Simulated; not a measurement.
## Black phosphorus: cohesive energy by level of theory

No measured value is used here.

| level (code) | value (eV/atom) | cell (Å³/atom) |
|---|---|---|
| LDA | ? | 17.31 |
| PBE | 3.48 | 21.35 |
| r²SCAN | 3.39 | 20.71 |
| HSE06 | 3.34 | 20.81 |
| Hartree–Fock | 1.29 | 28.76 |

Fill in the missing entries.


- LDA, value (eV/atom): 4.41

Free atoms are spin-polarised, in the lowest state found; at levels without +SOC their spin–orbit coupling is left out.  LDA: LDA has no dispersion term either, though it tends to give short spacings of layers, chains or molecules. PBE, r²SCAN, HSE06, Hartree–Fock: for a layered or molecular solid the relaxed cell lies over 5 % above the published volume, where the minimum can be shallow. PBE, r²SCAN, HSE06, Hartree–Fock: the cell comes from a level without a dispersion term, which matters for the spacing of layers, chains or molecules. Each level is taken at its own relaxed cell. Cutoffs and k meshes differ between the levels. The program's density-functional and Hartree–Fock values are scalar-relativistic unless marked +SOC, with PAW data made under PBE.
